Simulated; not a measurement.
Input for the program: R-r2SCAN/def2-TZVPP on C2H6 (SMILES CC), a point of a torsion scan.

Input:
```yaml
crystal:
  periodic: [false, false, false]
  atoms:
    - {symbol: C, position_ang: [-0.76110912, 0.07930340, -0.01208773]}
    - {symbol: C, position_ang: [0.76499320, -0.03677039, 0.00559472]}
    - {symbol: H, position_ang: [-1.19266567, -0.55682018, -0.78086539]}
    - {symbol: H, position_ang: [-1.07823046, 1.10275237, -0.19022739]}
    - {symbol: H, position_ang: [-1.18248401, -0.23981081, 0.93879722]}
    - {symbol: H, position_ang: [1.22876600, 0.83938366, -0.44064405]}
    - {symbol: H, position_ang: [1.10121353, -0.91893266, -0.53160475]}
    - {symbol: H, position_ang: [1.13395142, -0.10700447, 1.02662856]}
basis:
  gaussian:
    orbitals: def2-TZVPP
hamiltonian:
  xc: {name: r2SCAN}
scf: {lower_state_search: off}
```

The log:

```
Functional definition: r2SCAN
[...]
these checks for a lower state are left out or cut short: stability, starts, cluster_reference, orbital_swaps, neighbouring_geometries, increment
integrals: 0.04 GiB planned
714 factors; their error is unknown
mean field: 0.43 GiB planned
mean field evaluation 1: about -2162.3713 eV, gradient 6.2e1 eV
mean field evaluation 2: about -2155.4603 eV, gradient 7.8e1 eV
mean field evaluation 4: about -2171.3847 eV, gradient 1.0e0 eV
mean field evaluation 8: about -2171.3660 eV, gradient 5.4e-1 eV
mean field evaluation 16: about -2171.3663 eV, gradient 2.0e-6 eV
mean field -2171.36634888 eV, -79.7962415162 hartree, gradient 3.0e-6 eV, S^2 0.000000; 0 other end points of the search recorded, 0 dependent functions left out
reference -2171.36635880 eV, -79.7962418809 hartree; 9, 9 occupied and 137, 137 virtual orbitals, 714 factors
Total energy: -2171.36635880 eV, -79.7962418809 hartree
Checks for a lower state left out: stability, starts, cluster_reference, orbital_swaps, neighbouring_geometries, increment
```

Self-consistency was reached.

Cost: roughly 3 core-seconds.
